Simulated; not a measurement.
System: rock-salt RbF. Method: PBEsol (plane waves, PAW).

A relaxed, unreconstructed slab of the (110) face has 16 atoms, two equal faces of 22.252 Å² each and an energy of -32158.7343 eV. A bulk cell of 4 atoms with the same orientation and in-plane k mesh has -8039.9258 eV. Energies are extrapolated to zero smearing.

Numerical settings: plane-wave cutoff 500 eV, 6×8×1 k mesh (along the axes of the cell as run), gaussian smearing 0.02 eV, scalar-relativistic PAW data made under PBE.

Worked out: γ = (E_slab − N E_bulk per atom)/2A = [-32158.7343 − 16 × (-8039.9258/4)]/(2 × 22.252) = 0.0218 eV/Å². With 16.022 J/m² per eV/Å² this is 0.35 J/m², or 0.48 eV per surface cell and face.
